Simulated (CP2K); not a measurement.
# AM1 run of C3H5NO (methoxyacetonitrile)

What is the vertical singlet–triplet gap of C3H5NO (methoxyacetonitrile) at AM1? 

The calculation is run with CP2K 2026.2.

7 further runs of the same task are left out: 4 that didn't finish, 3 set aside as unsound or not needed.

## Step 1: The molecule

The species is C3H5NO (10 atoms), meant as a singlet with charge 0. As SMILES, `COCC#N`. The coordinates come from a PBE0-D4/def2-TZVP relaxation. This is one conformer, not always the lowest.

Bond lengths: C1–O2 1.406 Å, O2–C3 1.395 Å, C3–C4 1.459 Å, C4–N5 1.148 Å, C1–H6 1.098 Å, C1–H7 1.089 Å, C1–H8 1.098 Å, C3–H9 1.101 Å, C3–H10 1.101 Å. Some angles: C1–O2–C3 111.6°, O2–C3–C4 109.6°, C3–C4–N5 178.2°, O2–C1–H6 111.4°, O2–C1–H7 107.0°, O2–C1–H8 111.4°, O2–C3–H9 111.7°, O2–C3–H10 111.7°, C4–C3–H9 108.2°, C4–C3–H10 108.2°.

## Step 2: A single-point energy at AM1

molecule.inp reads:

```
&GLOBAL
    PROJECT_NAME molecule
    RUN_TYPE ENERGY
    PRINT_LEVEL MEDIUM
&END GLOBAL

&FORCE_EVAL
    METHOD QS
    &DFT
        CHARGE 0
        MULTIPLICITY 1
        &QS
            METHOD AM1
            EPS_DEFAULT 1.0E-10
            &SE
                &COULOMB
                    CUTOFF [angstrom] 50
                    RC_RANGE [angstrom] 0
                &END COULOMB
                &EXCHANGE
                    CUTOFF [angstrom] 50
                    RC_RANGE [angstrom] 0
                &END EXCHANGE
            &END SE
        &END QS
        &POISSON
            PERIODIC NONE
            POISSON_SOLVER ANALYTIC
        &END POISSON
        &SCF
            SCF_GUESS ATOMIC
            EPS_SCF 1.0E-06
            MAX_SCF 30
            &OT ON
                MINIMIZER DIIS
                PRECONDITIONER FULL_SINGLE_INVERSE
            &END OT
            &OUTER_SCF
                EPS_SCF 1.0E-06
                MAX_SCF 5
            &END OUTER_SCF
        &END SCF
        &PRINT
            &MOMENTS
                PERIODIC F
                REFERENCE COM
                MAX_MOMENT 1
            &END MOMENTS
            &MO_CUBES
                NLUMO 1
                NHOMO -1
                WRITE_CUBE F
            &END MO_CUBES
            &HIRSHFELD OFF
            &END HIRSHFELD
        &END PRINT
    &END DFT
    ! atoms, cell and kinds
    &SUBSYS
        ! vacuum box
        &CELL
            ABC [angstrom] 18 18 21.3
            PERIODIC NONE
        &END CELL
        &COORD
            C      0.002500    -0.162100    -1.509400
            O      0.669600    -0.111300    -0.272700
            C     -0.217300     0.116000     0.780100
            C      0.518300     0.160200     2.039200
            N      1.066300     0.200800     3.047400
            H     -0.510800     0.783800    -1.727000
            H      0.758500    -0.341100    -2.272200
            H     -0.733400    -0.976600    -1.534700
            H     -0.975100    -0.679200     0.851800
            H     -0.753400     1.070000     0.660800
        &END COORD
        &TOPOLOGY
            &CENTER_COORDINATES
            &END CENTER_COORDINATES
        &END TOPOLOGY
    &END SUBSYS
&END FORCE_EVAL
```

The run is started by

```
OMP_NUM_THREADS=1 cp2k.psmp molecule.inp > molecule.out
```

The log of the run:

```text
CP2K| version string:                                       CP2K version 2026.2
[...]
 GLOBAL| Method name                                                        CP2K
[...]
 GLOBAL| Run type                                                         ENERGY
[...]
                             - Atoms:                                         10
[...]
                             - Spherical basis functions:                     25
[...]
 Number of electrons:                                                         28
[...]
     1 OT DIIS     0.80E-01    0.0     0.34795489       -29.7434837715 -2.97E+01
[...]
    16 OT DIIS     0.80E-01    0.0     0.00000070       -35.9983997710 -5.79E-11
  *** SCF run converged in    16 steps ***
  Core-core repulsion energy [eV]:                           2019.27294944237292
  Core Hamiltonian energy [eV]:                             -1552.28683693024436
  Two-electron integral energy [eV]:                        -2893.10477380509974
  Electronic energy [eV]:                                   -2998.83922383279423
  Total energy [eV]:                                         -979.56627439042131
  Atomic reference energy [eV]:                               978.94790132995684
  Heat of formation [kcal/mol]:                               -14.26002266861757
[...]
 SE_DIPOLE| Moment [Debye]          2.70547420      -0.04567994       2.71867261
 SE_DIPOLE| Derivative [a.u.]       0.00000000       0.00000000       0.00000000
 *** WARNING in qs_scf_post_se.F:140 :: Printing of MO cube files not ***
 *** implemented for Semi-Empirical method.                           ***
 ENERGY| Total FORCE_EVAL ( QS ) energy [hartree]            -35.998399770998972
[...]
```

Wall time 0.62 s (1 thread of Arm Neoverse V1, shared host).

## Step 3: The triplet

calc.inp reads:

```
&GLOBAL
   PROJECT_NAME calc
   RUN_TYPE ENERGY
   PRINT_LEVEL MEDIUM
&END GLOBAL

&FORCE_EVAL
   METHOD Quickstep
   &DFT
      MULTIPLICITY 3
      UKS T
      &QS
         METHOD AM1
         EPS_DEFAULT 1.0E-10
         &SE
            &COULOMB
               CUTOFF [angstrom] 50
               RC_RANGE [angstrom] 0
            &END COULOMB
            &EXCHANGE
               CUTOFF [angstrom] 50
               RC_RANGE [angstrom] 0
            &END EXCHANGE
         &END SE
      &END QS
      &POISSON
         PERIODIC NONE
         POISSON_SOLVER ANALYTIC
      &END POISSON
      &SCF
         SCF_GUESS ATOMIC
         EPS_SCF 1.0E-06
         MAX_SCF 30
         &OT
            MINIMIZER DIIS
            PRECONDITIONER FULL_SINGLE_INVERSE
         &END OT
         &OUTER_SCF
            EPS_SCF 1.0E-06
            MAX_SCF 5
         &END OUTER_SCF
      &END SCF
      &PRINT
         &MOMENTS
            PERIODIC F
            REFERENCE COM
            MAX_MOMENT 1
         &END MOMENTS
         &MO_CUBES
            NLUMO 1
            NHOMO -1
            WRITE_CUBE F
         &END MO_CUBES
         &HIRSHFELD OFF
         &END HIRSHFELD
      &END PRINT
   &END DFT
   &SUBSYS
      &CELL
         ABC 18 18 21.3
         PERIODIC NONE
      &END CELL
      &COORD
         C      0.002500    -0.162100    -1.509400
         O      0.669600    -0.111300    -0.272700
         C     -0.217300     0.116000     0.780100
         C      0.518300     0.160200     2.039200
         N      1.066300     0.200800     3.047400
         H     -0.510800     0.783800    -1.727000
         H      0.758500    -0.341100    -2.272200
         H     -0.733400    -0.976600    -1.534700
         H     -0.975100    -0.679200     0.851800
         H     -0.753400     1.070000     0.660800
      &END COORD
      &TOPOLOGY
         &CENTER_COORDINATES
         &END CENTER_COORDINATES
      &END TOPOLOGY
   &END SUBSYS
&END FORCE_EVAL
```

The run is started by

```
OMP_NUM_THREADS=1 cp2k.psmp -i calc.inp -o calc.out
```

The log of the run:

```text
CP2K| version string:                                       CP2K version 2026.2
[...]
 GLOBAL| Method name                                                        CP2K
[...]
 GLOBAL| Run type                                                         ENERGY
[...]
                             - Atoms:                                         10
[...]
                             - Spherical basis functions:                     25
[...]
 Number of electrons:                                                         15
[...]
     1 OT DIIS     0.80E-01    0.0     0.16907112       -29.7809247458 -2.98E+01
[...]
    30 OT DIIS     0.80E-01    0.0     0.00000087       -35.8093944800 -1.18E-08
  *** SCF run converged in    30 steps ***
  Core-core repulsion energy [eV]:                           2019.27294944237292
  Core Hamiltonian energy [eV]:                             -1546.18265247972249
  Two-electron integral energy [eV]:                        -2895.02695165640216
  Electronic energy [eV]:                                   -2993.69612830792357
  Total energy [eV]:                                         -974.42317886555065
  Atomic reference energy [eV]:                               978.94790132995684
  Heat of formation [kcal/mol]:                               104.34258708355030
[...]
 SE_DIPOLE| Moment [Debye]          2.86128798      -0.04906750       2.86874098
 SE_DIPOLE| Derivative [a.u.]       0.00000000       0.00000000       0.00000000
 *** WARNING in qs_scf_post_se.F:140 :: Printing of MO cube files not ***
 *** implemented for Semi-Empirical method.                           ***
 ENERGY| Total FORCE_EVAL ( QS ) energy [hartree]            -35.809394479978778
[...]
```

Run time: 2 s. Hardware: 1 thread of Arm Neoverse V1, shared host.

## Step 4: What came out

Level: AM1.

```
                                        quantity           value
                           singlet: total energy    -35.99840 Eh
                          singlet: dipole moment          3.84 D
                      singlet: heat of formation  -14.3 kcal/mol
                           triplet: total energy    -35.80939 Eh
                          triplet: dipole moment          4.05 D
                      triplet: heat of formation  104.3 kcal/mol
vertical energy of the triplet above the singlet        5.143 eV
```

**Reading.** At this shape the triplet lies 5.14 eV (496 kJ/mol) above the singlet.
